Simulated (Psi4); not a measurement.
# UOMP2/def2-TZVPPD (density fitting for correlation) run of NH2 (SMILES [NH2])

Aim: the vertical doublet–quartet gap of NH2 at UOMP2/def2-TZVPPD (density fitting for correlation), from 2 runs. The job is set up through a Python script.

The results are computed with Psi4 1.11.

## 1. The molecule

The species is NH2 (3 atoms), meant as a doublet with charge 0. As SMILES, `[NH2]`. The shape is that of a PBE0-D4/def2-TZVP optimisation.

Bond lengths: N1–H2 1.027 Å, N1–H3 1.027 Å. Angles: H2–N1–H3 103.1°.

## 2. A single-point energy at UOMP2/def2-TZVPPD (density fitting for correlation)

run.py

```python
import psi4

psi4.set_memory('2200 MB')
psi4.set_num_threads(1)
psi4.set_output_file('psi4.out', False)

mol = psi4.geometry("""
0 2
N      0.337090    -0.200010     0.166180
H      0.130750     0.805920     0.159430
H     -0.467840    -0.605900    -0.325600
symmetry c1
""")

options = {'reference': 'uhf', 'puream': True, 'e_convergence': 1e-09, 'd_convergence': 1e-08, 'scf_type': 'pk', 'num_frozen_docc': 1, 'maxiter': 100}
psi4.set_options(options)

energy_value, wavefunction = psi4.energy('omp2/def2-TZVPPD', molecule=mol, return_wfn=True)
print(f'total energy {energy_value:.8f} hartree = {energy_value * 27.211386:.5f} eV')
```

On the command line:

```console
$ python run.py
```

psi4.out:

```text
[...]
  Running in c1 symmetry.
[...]
  Nuclear repulsion =    7.543471872528530
[...]
  Multiplicity = 2
[...]
  Nalpha       = 5
  Nbeta        = 4
[...]
    Number of basis functions: 71
[...]
   @UHF iter   1:   -55.55233422033265   -7.07889e-01   3.70210e-03 ADIIS/DIIS
[...]
   @UHF iter  12:   -55.58940236176547   -1.59872e-12   3.12247e-09 DIIS
[...]
   @S^2 Observed:                7.596503499E-01
[...]
    Orbital Energies [Eh]
    ---------------------
    Alpha Occupied:
       1A    -15.596370     2A     -1.164206     3A     -0.645745
       4A     -0.515921     5A     -0.507551
    Alpha Virtual:
       6A      0.084000     7A      0.163157     8A      0.195742
       9A      0.202854    10A      0.237551    11A      0.255675
      12A      0.258302    13A      0.323439    14A      0.391076
      15A      0.399585    16A      0.410466    17A      0.459230
      18A      0.539762    19A      0.548338    20A      0.694890
      21A      0.708135    22A      0.743263    23A      0.768432
      24A      0.847848    25A      0.927993    26A      1.058288
[...]
  @UHF Final Energy:   -55.58940236176547
   => Energetics <=
    Nuclear Repulsion Energy =              7.5434718725285297
    One-Electron Energy =                 -90.1438932949433394
    Two-Electron Energy =                  27.0110190606493390
    Total Energy =                        -55.5894023617654724
  UHF NO Occupations:
  HONO-2 :    3  A 1.9990073
  HONO-1 :    4  A 1.9968744
[...]
 Multipole Moments:
 ------------------------------------------------------------------------------------
     Multipole            Electronic (a.u.)      Nuclear  (a.u.)        Total (a.u.)
 ------------------------------------------------------------------------------------
 L = 1.  Multiply by 2.5417464519 to convert [e a0] to [Debye]
 Dipole X            :          0.2692036           -0.9230241           -0.6538205
 Dipole Y            :         -0.1440831            0.4940110            0.3499279
 Dipole Z            :          0.0000000            0.0000000            0.0000000
 Magnitude           :                                                    0.7415732
[...]
	Warning: cc_lambda option is changed to TRUE
	For this residual convergence, default PCG convergence is:     1.00e-07
[...]
	DF-SCS-MP2 Total Energy (a.u.)     :   -55.77687204357527
	DF-SOS-MP2 Total Energy (a.u.)     :   -55.77796998454995
[...]
	DF-SCS-OMP2 Total Energy (a.u.)    :   -55.77849478268305
	DF-SOS-OMP2 Total Energy (a.u.)    :   -55.76479543640702
	DF-SCS(N)-OMP2 Total Energy (a.u.) :   -55.66010984466290
[...]
	DF-OMP2 Total Energy (a.u.)        :   -55.77639045188823
[...]
```

The script printed:

```text
total energy -55.77639045 hartree = -1517.75289 eV
```

It took 53 s on 1 thread of Intel Xeon at 2.50GHz (Skylake/Cascade Lake), shared host; peak memory 0.24 GiB.

## 3. The quartet

run.py

```python
import psi4

psi4.set_memory(2200000000)
psi4.set_num_threads(1)
psi4.set_output_file('psi4.out', False)

mol = psi4.geometry("""
0 4
N      0.337090    -0.200010     0.166180
H      0.130750     0.805920     0.159430
H     -0.467840    -0.605900    -0.325600
symmetry c1
""")

psi4.set_options({
    'reference': 'uhf',
    'puream': True,
    'e_convergence': 1e-09,
    'd_convergence': 1e-08,
    'scf_type': 'pk',
    'num_frozen_docc': 1,
    'maxiter': 100,
})

E = psi4.energy("omp2/def2-TZVPPD")
print(f'total energy {E:.8f} hartree = {E * 27.211386:.5f} eV')
```

On the command line:

```console
$ python run.py
```

psi4.out:

```text
[...]
  Running in c1 symmetry.
[...]
  Nuclear repulsion =    7.543471872528530
[...]
  Multiplicity = 4
[...]
  Nalpha       = 6
  Nbeta        = 3
[...]
    Number of basis functions: 71
[...]
   @UHF iter   1:   -55.31625507865078   -4.71809e-01   3.28141e-03 ADIIS/DIIS
[...]
   @UHF iter  12:   -55.35391678061406   -3.16902e-12   5.57786e-09 DIIS
[...]
   @S^2 Observed:                3.759823866E+00
[...]
    Orbital Energies [Eh]
    ---------------------
    Alpha Occupied:
       1A    -15.816882     2A     -1.385428     3A     -0.817990
       4A     -0.807703     5A     -0.725803     6A     -0.152823
    Alpha Virtual:
       7A      0.097596     8A      0.115852     9A      0.150220
      10A      0.199035    11A      0.202568    12A      0.232156
      13A      0.275847    14A      0.316334    15A      0.328549
      16A      0.341956    17A      0.397328    18A      0.477231
      19A      0.479575    20A      0.585019    21A      0.605845
      22A      0.649973    23A      0.691094    24A      0.750721
      25A      0.849385    26A      0.981630    27A      1.037083
[...]
  @UHF Final Energy:   -55.35391678061406
   => Energetics <=
    Nuclear Repulsion Energy =              7.5434718725285297
    One-Electron Energy =                 -88.4796386220041313
    Two-Electron Energy =                  25.5822499688615466
    Total Energy =                        -55.3539167806140568
  UHF NO Occupations:
  HONO-2 :    4  A 1.0000000
  HONO-1 :    5  A 1.0000000
[...]
 Multipole Moments:
 ------------------------------------------------------------------------------------
     Multipole            Electronic (a.u.)      Nuclear  (a.u.)        Total (a.u.)
 ------------------------------------------------------------------------------------
 L = 1.  Multiply by 2.5417464519 to convert [e a0] to [Debye]
 Dipole X            :          1.5230597           -0.9230241            0.6000355
 Dipole Y            :         -0.8151862            0.4940110           -0.3211752
 Dipole Z            :          0.0000000            0.0000000            0.0000000
 Magnitude           :                                                    0.6805851
[...]
	Warning: cc_lambda option is changed to TRUE
	For this residual convergence, default PCG convergence is:     1.00e-07
[...]
	DF-SCS-MP2 Total Energy (a.u.)     :   -55.49564186670063
	DF-SOS-MP2 Total Energy (a.u.)     :   -55.49377341901188
[...]
	DF-SCS-OMP2 Total Energy (a.u.)    :   -55.49737550343507
	DF-SOS-OMP2 Total Energy (a.u.)    :   -55.48435977812063
	DF-SCS(N)-OMP2 Total Energy (a.u.) :   -55.42075999714022
[...]
	DF-OMP2 Total Energy (a.u.)        :   -55.50135315228436
[...]
```

The script printed:

```text
total energy -55.50135315 hartree = -1510.26874 eV
```

Run time: 93 s. Hardware: 1 thread of Intel Xeon at 2.50GHz (Skylake/Cascade Lake), shared host; peak memory 0.24 GiB.

## 4. Summary of results

At UOMP2/def2-TZVPPD (density fitting for correlation), 1 core orbital frozen:

```
                                                           quantity         value
                                              doublet: total energy  -55.77639 Eh
doublet: HOMO energy (Hartree–Fock orbitals) (highest over α and β)     -12.60 eV
 doublet: LUMO energy (Hartree–Fock orbitals) (lowest over α and β)       2.29 eV
                doublet: correlation energy (1 core orbital frozen)    -187.0 mEh
                         doublet: ⟨S²⟩ of the reference determinant         0.760
                                              quartet: total energy  -55.50135 Eh
quartet: HOMO energy (Hartree–Fock orbitals) (highest over α and β)      -4.16 eV
 quartet: LUMO energy (Hartree–Fock orbitals) (lowest over α and β)      -2.08 eV
                quartet: correlation energy (1 core orbital frozen)    -147.4 mEh
                         quartet: ⟨S²⟩ of the reference determinant         3.760
                   vertical energy of the quartet above the doublet      7.484 eV
```

What this shows: At this shape the quartet lies 7.48 eV (722 kJ/mol) above the doublet.
